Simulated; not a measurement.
# ClNO: geometry optimisation from a Python script

What geometry does ClNO take? Aim: a geometry optimisation, for ClNO, run from a script. SMILES: O=NCl.

Program: an electronic-structure code through its Python package. Level of theory: r2SCAN+D3(BJ)/6-31G*. These are calculated values, not measurements.

## Step 1: Starting point

Bond lengths: O1–N2 1.235 Å, N2–Cl3 1.728 Å. Angles: O1–N2–Cl3 111.0°.

No structure file is read: the coordinates are typed or built in the script.

## Step 2: The code

opt.py reads:

```python
import itertools

import dft
from ase.data import atomic_numbers, covalent_radii
import numpy as np

geometry = (
    dft.Crystal.molecule()
    .atom("O", (-1.1148, -0.3273, 0.0))
    .atom("N", (-0.2255, 0.5297, 0.0))
    .atom("Cl", (1.3403, -0.2024, 0.0))
)

model = (
    geometry.calculation()
    .basis(gaussian="6-31G*")
    .functional("r2SCAN", dispersion="d3bj")
)
symbols = [site.symbol for site in geometry.cartesian_sites]
start = np.array([site.position_ang for site in geometry.cartesian_sites], dtype=float)
def progress(event):
    if event["event"] == "relax_step":
        row = event["data"]
        print(f"step {row['step']:3d}  E = {row['lagrangian_ev']:.6f} eV  largest force component {row['allowed_force_max_ev_ang']:.4f} eV/A")


data = model.relax(force_tolerance=0.005, max_steps=100).session().plan().execute(on_event=progress).report
end = np.array(data["positions_ang"])

for key in ("converged", "free_energy_ev", "reference_energy_ev", "n_frozen", "n_occupied", "n_virtual"):
    print(f"{key:22s} {data[key]}")

radius = [covalent_radii[atomic_numbers[s]] for s in symbols]
span = lambda where, i, j: np.linalg.norm(where[i] - where[j])
bonded = [(i, j) for i, j in itertools.combinations(range(len(symbols)), 2) if min(span(start, i, j), span(end, i, j)) < 1.2 * (radius[i] + radius[j])]
print("pair        before    after (A)")
for i, j in bonded:
    print(f"{symbols[i]}{i}-{symbols[j]}{j}".ljust(10), f"{span(start, i, j):8.4f} {span(end, i, j):8.4f}")
```

## Step 3: Launch

Command:

```
> python opt.py
```

What it wrote:

```text
DeckWarning: the engine holds no damping parameters fitted to this dispersion correction and functional, so the run takes those fitted to r2scan beside the three-body term, which d3bj leaves out (hamiltonian.dispersion, under Limitations)
step   1  E = -16053.763739 eV  largest force component 4.8867 eV/A
step   2  E = -16054.010214 eV  largest force component 3.3621 eV/A
step   3  E = -16054.285549 eV  largest force component 0.3731 eV/A
step   4  E = -16054.287223 eV  largest force component 0.1430 eV/A
step   5  E = -16054.287417 eV  largest force component 0.0191 eV/A
step   6  E = -16054.287423 eV  largest force component 0.0023 eV/A
converged              True
free_energy_ev         -16054.287427196268
reference_energy_ev    -16054.277918274629
n_frozen               0
n_occupied             [16, 16]
n_virtual              [33, 33]
pair        before    after (A)
O0-N1        1.2350   1.1449
N1-Cl2       1.7285   2.0063
```

(Warnings from the package without file and line.)

Wall time 14 s (1 thread of Arm Neoverse V1, shared host); peak memory 0.19 GiB.

## Step 4: The run's own record

From the engine's report, whether the script printed it or not:

```tsv
item	value
SCF cycles in all	77
orbitals	49
total energy (eV)	-16054.28743
```

## Step 5: The relaxation, step by step

The steps of the relaxation:

```csv
step,energy from step 1 (eV),largest force component (eV/Å)
1,0.0000,4.8867
2,-0.2465,3.3621
3,-0.5218,0.3731
4,-0.5235,0.1430
5,-0.5237,0.0191
6,-0.5237,0.0023
```

Step 1 is the start.

Before: Bond lengths: O1–N2 1.235 Å, N2–Cl3 1.728 Å. Angles: O1–N2–Cl3 111.0°.

After: Bond lengths: O1–N2 1.145 Å, N2–Cl3 2.006 Å. Angles: O1–N2–Cl3 113.8°.

## Step 6: What came out

```
                    quantity           value
                total energy  -16054.2874 eV
               dipole moment          2.06 D
     moves of the relaxation               5
               energy gained        0.524 eV
last largest force component     0.0023 eV/Å
```

**Reading.** The relaxation took 5 moves; the largest shift is 0.177 Å, of atom 3 (Cl). What to keep in mind:
- The end point is the stationary point reached from this start; no frequency run checks that it is a minimum, and the basis set is modest.
- Total less reference energy is the dispersion correction.
- A dispersion term here runs with damping parameters fitted for another variant or functional.
